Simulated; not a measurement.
in.yaml

```yaml
crystal:
  periodic: [false, false, false]
  atoms:
    - {symbol: O, position_ang: [0.000000, 0.000000, 1.693600]}
    - {symbol: Si, position_ang: [0.000000, 0.000000, 0.182000]}
    - {symbol: P, position_ang: [0.000000, 0.000000, -1.875600]}
basis:
  gaussian: {orbitals: cc-pVDZ}
magnetization: {spin_polarized: false, initial_magnetization: 1}
correlation: {method: mp2, electrons: outside_noble_gas}
accuracy: high
symmetry: c1
output: {forces: true}
```

```sh
$ dft run in.yaml --threads 1 --pin off --events-out ev --progress --plain --max-ram 2393MiB
```

(1) How does this run end?

## Answers

(1) Refused. The input was made wrong on purpose (unknown input key), so the run isn't a sound calculation of what was asked.
```
Error: YAML parse error: error: line 12 column 1: unknown field `symmetry`, expected one of crystal, accuracy, basis, kpoints, hamiltonian, magnetization, projection, total_charge, correlation, batch, efield, external_charges, scf, relax, neb, saddle, md, ramp, phonons, dielectric, real_time, elastic, magnetic_configurations, gw, evaluate, workflow, output, checkpoint, execution
  --> <input>:12:1
   |
10 | correlation: {method: mp2, electrons: outside_noble_gas}
11 | accuracy: high
12 | symmetry: c1
   | ^ unknown field `symmetry`, expected one of crystal, accuracy, basis, kpoints, hamiltonian, magnetization, projection, total_charge, correlation, batch, efield, external_charges, scf, relax, neb, saddle, md, ramp, phonons, dielectric, real_time, elastic, magnetic_configurations, gw, evaluate, workflow, output, checkpoint, execution
13 | output: {forces: true}
   |
```

Timing: the MP2/cc-pVDZ run behind this (3 atoms in its input) lasted 0.03 s of wall time on one thread of Arm Neoverse V1. The host was shared, and the program was a development build.
